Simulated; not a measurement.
# singlet CH5Si+: levels of theory compared

Aim: a comparison of 6 runs (CAM-B3LYP/STO-3G, PBE0/STO-3G, r2SCAN/STO-3G, revPBE/STO-3G, CCSDT(Q)/STO-3G, CCSDTQ/STO-3G) of singlet CH5Si+. 

Program for the calculation: unnamed code.

56 further runs of the same task are left out: 1 that didn't finish, 55 set aside as unsound or not needed.

## 1. Starting point

The species is CH5Si+ (7 atoms), meant as a singlet with charge +1. As SMILES of the parent species, `[CH2][SiH3]`. Geometry: relaxed at PBE0-D4/def2-TZVP. That shape belongs to the parent species and isn't relaxed for this state.

Bond lengths: C1–Si2 1.840 Å, C1–H3 1.085 Å, C1–H4 1.085 Å, Si2–H5 1.492 Å, Si2–H6 1.487 Å, Si2–H7 1.487 Å. Angles: C1–Si2–H5 111.3°, C1–Si2–H6 110.4°, C1–Si2–H7 110.3°, Si2–C1–H3 122.6°, Si2–C1–H4 122.6°, H5–Si2–H6 107.7°, H5–Si2–H7 107.7°, H6–Si2–H7 109.4°, H3–C1–H4 114.8°.

## 2. The energy at CAM-B3LYP/STO-3G (run 1)

job.yaml reads:

```yaml
crystal:
  periodic: [false, false, false]
  atoms:
    - {symbol: C, position_ang: [-0.172600, -1.103000, 0.047400]}
    - {symbol: Si, position_ang: [0.132300, 0.709800, -0.029000]}
    - {symbol: H, position_ang: [-1.139000, -1.522200, 0.308500]}
    - {symbol: H, position_ang: [0.588300, -1.834800, -0.203800]}
    - {symbol: H, position_ang: [-0.191200, 1.256600, -1.379100]}
    - {symbol: H, position_ang: [-0.719700, 1.420100, 0.961800]}
    - {symbol: H, position_ang: [1.563100, 1.005600, 0.248500]}
basis:
  gaussian:
    orbitals: STO-3G
accuracy: high
total_charge: 1
hamiltonian:
  xc: {name: CAM-B3LYP}
```

Launch:

```
$ dft run job.yaml --threads 1 --pin off --max-ram 2610MiB --events-out events.jsonl --progress --plain --runs-dir runs
```

What it wrote:

```text
Warning: RAYON_NUM_THREADS=1 ignored (pool sized by the plan → 1); use --threads N
Functional definition: CAM-B3LYP
  name "CAM-B3LYP"
  parameter alpha = 0.19
  parameter beta = 0.46
  parameter omega = 0.33/bohr
  parameter ac = 0.81
  exchange = (1 - alpha - beta)*b88_x + beta*b88_x_sr(omega) + alpha*exact_x + beta*exact_x_lr(omega)
  correlation = (1 - ac)*vwn5_c + ac*lyp_c
337 factors; integrals over basis functions are off by at most 1.1e-8 eV
169 factors; integrals over basis functions are off by at most 9.5e-10 eV
mean field evaluation 1: about -8880.6243 eV, gradient 7.6e0 eV
mean field evaluation 2: about -8880.8195 eV, gradient 3.5e0 eV
mean field evaluation 4: about -8880.8685 eV, gradient 1.9e-1 eV
mean field evaluation 8: about -8880.8019 eV, gradient 2.8e-3 eV
mean field evaluation 16: about -8880.8019 eV, gradient 7.1e-8 eV
mean field -8880.80191254 eV, -326.3634506620 hartree, gradient 1.2e-8 eV, S^2 0.000000; 0 other end points of the search recorded, 0 dependent functions left out
reference -8880.80192720 eV, -326.3634512008 hartree; 12, 12 occupied and 7, 7 virtual orbitals, 337 factors
Total energy: -8880.80192720 eV, -326.3634512008 hartree
```

It took 1.6 s on 1 thread of Arm Neoverse V1, shared host; peak memory 0.099 GiB.

## 3. The energy at PBE0/STO-3G (run 2)

input.yaml reads:

```yaml
crystal:
  periodic: [false, false, false]
  atoms:
    - {symbol: C, position_ang: [-0.172600, -1.103000, 0.047400]}
    - {symbol: Si, position_ang: [0.132300, 0.709800, -0.029000]}
    - {symbol: H, position_ang: [-1.139000, -1.522200, 0.308500]}
    - {symbol: H, position_ang: [0.588300, -1.834800, -0.203800]}
    - {symbol: H, position_ang: [-0.191200, 1.256600, -1.379100]}
    - {symbol: H, position_ang: [-0.719700, 1.420100, 0.961800]}
    - {symbol: H, position_ang: [1.563100, 1.005600, 0.248500]}
basis:
  gaussian:
    orbitals: STO-3G
total_charge: 1
hamiltonian:
  xc: pbe0
accuracy: high
```

Launch:

```
$ dft run input.yaml --threads 1 --pin off --max-ram 2610MiB --events-out events.jsonl --progress --plain --runs-dir runs
```

What it wrote:

```text
Warning: RAYON_NUM_THREADS=1 ignored (pool sized by the plan → 1); use --threads N
Functional definition: PBE0
  name "PBE0"
  parameter a = 0.25
  parameter kappa = 0.804
  parameter beta = 0.06672455060314922
  exchange = (1 - a)*pbe_x(kappa = kappa, mu = beta*pi^2/3) + a*exact_x
  correlation = pbe_c(beta = beta)
337 factors; integrals over basis functions are off by at most 1.1e-8 eV
mean field evaluation 1: about -8877.4825 eV, gradient 6.9e0 eV
mean field evaluation 2: about -8877.6113 eV, gradient 3.4e0 eV
mean field evaluation 4: about -8877.6549 eV, gradient 3.3e-1 eV
mean field evaluation 8: about -8877.5933 eV, gradient 3.3e-3 eV
mean field evaluation 16: about -8877.5933 eV, gradient 5.9e-8 eV
mean field -8877.59325428 eV, -326.2455346461 hartree, gradient 5.9e-8 eV, S^2 0.000000; 0 other end points of the search recorded, 0 dependent functions left out
reference -8877.59325591 eV, -326.2455347058 hartree; 12, 12 occupied and 7, 7 virtual orbitals, 337 factors
Total energy: -8877.59325591 eV, -326.2455347058 hartree
```

Run time: 1.2 s. Hardware: 1 thread of Arm Neoverse V1, shared host; peak memory 0.097 GiB.

## 4. A single-point energy at r2SCAN/STO-3G (run 3)

molecule.yaml reads:

```yaml
crystal:
  periodic: [false, false, false]
  atoms:
    - {symbol: C, position_ang: [-0.172600, -1.103000, 0.047400]}
    - {symbol: Si, position_ang: [0.132300, 0.709800, -0.029000]}
    - {symbol: H, position_ang: [-1.139000, -1.522200, 0.308500]}
    - {symbol: H, position_ang: [0.588300, -1.834800, -0.203800]}
    - {symbol: H, position_ang: [-0.191200, 1.256600, -1.379100]}
    - {symbol: H, position_ang: [-0.719700, 1.420100, 0.961800]}
    - {symbol: H, position_ang: [1.563100, 1.005600, 0.248500]}
basis:
  gaussian: {orbitals: STO-3G}
accuracy: high
total_charge: 1
hamiltonian: {xc: r2scan}
```

Launch:

```
$ dft run molecule.yaml --threads 1 --pin off --max-ram 2610MiB --events-out events.jsonl --progress --plain --runs-dir runs
```

What it wrote:

```text
Warning: RAYON_NUM_THREADS=1 ignored (pool sized by the plan → 1); use --threads N
Functional definition: r2SCAN
  name "r2SCAN"
  parameter k0 = 0.174
  parameter k1 = 0.065
  parameter a1 = 4.9479
  exchange = r2scan_x(k0 = k0, k1 = k1, a1 = a1)
  correlation = r2scan_c
337 factors; integrals over basis functions are off by at most 1.1e-8 eV
mean field evaluation 1: about -8880.7494 eV, gradient 8.9e0 eV
mean field evaluation 2: about -8880.7972 eV, gradient 7.1e0 eV
mean field evaluation 4: about -8880.9933 eV, gradient 4.0e-1 eV
mean field evaluation 8: about -8880.9196 eV, gradient 1.4e-2 eV
mean field evaluation 16: about -8880.9196 eV, gradient 7.9e-8 eV
mean field -8880.91962139 eV, -326.3677763824 hartree, gradient 7.9e-8 eV, S^2 0.000000; 0 other end points of the search recorded, 0 dependent functions left out
reference -8880.91962184 eV, -326.3677763989 hartree; 12, 12 occupied and 7, 7 virtual orbitals, 337 factors
Total energy: -8880.91962184 eV, -326.3677763989 hartree
```

It took 2.6 s on 1 thread of Arm Neoverse V1, shared host; peak memory 0.14 GiB.

Runs 4 to 5 aren't shown in full; the table further down has their settings and results.

## 5. A single-point energy at CCSDTQ/STO-3G (run 6)

Changes to job.yaml since step 2:

```diff
@@ -1 +1,4 @@
+basis:
+  gaussian:
+    orbitals: STO-3G
 crystal:
@@ -10,8 +13,8 @@
     - {symbol: H, position_ang: [1.563100, 1.005600, 0.248500]}
-basis:
-  gaussian:
-    orbitals: STO-3G
+scf:
+  omitted_lower_state_checks: [cluster_reference, increment]
 accuracy: high
+correlation:
+  method: ccsdtq
+  frozen_orbitals: {C: 1, H: 0, Si: 5}
 total_charge: 1
-hamiltonian:
-  xc: {name: CAM-B3LYP}
```

Launch:

```
$ dft run job.yaml --threads 1 --pin off --max-ram 2610MiB --events-out events.jsonl --progress --plain --runs-dir runs
```

What it wrote, cut to the lines that bear on the results:

```text
Warning: RAYON_NUM_THREADS=1 ignored (pool sized by the plan → 1); use --threads N
Functional definition: HF
  name "HF"
[...]
337 factors; integrals over basis functions are off by at most 1.1e-8 eV
[...]
mean field -8860.02847563 eV, -325.6000409365 hartree, gradient 4.1e-8 eV, S^2 0.000000; 0 other end points of the search recorded, 0 dependent functions left out
6 core orbitals not correlated: weight in the atoms' cores, before any rotation towards them, 1.000 or more for the frozen orbitals, at most 0.000 for the correlated occupied ones
reference -8860.02847563 eV, -325.6000409365 hartree; 6, 6 occupied and 7, 7 virtual orbitals, 337 factors
second order -2.27586699 eV of doubles, -0.00000000 eV of singles
cycle   1  -2.90716368 eV  change   -6.3e-1 eV  update   7.7e-2
[...]
cycle  27  -3.37825411 eV  change  -1.0e-10 eV  update  7.9e-10
Total energy: -8863.40672974 eV, -325.7241894850 hartree
Checks for a lower state left out: cluster_reference, increment
```

Run time: 5.1 s. Hardware: 1 thread of Arm Neoverse V1, shared host; peak memory 0.1 GiB.

## 6. Overview of the runs

```
run             level  frozen core orbitals  energy (Eh)  wall time
  1  CAM-B3LYP/STO-3G                     –  -326.363451      1.6 s
  2       PBE0/STO-3G                     –  -326.245535      1.2 s
  3     r2SCAN/STO-3G                     –  -326.367776      2.6 s
  4     revPBE/STO-3G                     –  -326.350311      1.2 s
  5   CCSDT(Q)/STO-3G                     6  -325.724189     0.36 s
  6     CCSDTQ/STO-3G                     6  -325.724189      5.1 s
```

## 7. What came out

| quantity | value |
| --- | --- |
| run 6: total energy | -325.72419 Eh |
| run 6: correlation energy (6 core orbitals frozen) | -124.1 mEh |
| run 6: T1 diagnostic | 0.027 |

Totals of different functionals can't be ranked against each other. In runs 1, 2, 3, 4, 5, 6 the basis is minimal, so the values are rough. All runs together took 12 s, the longest 5.1 s.
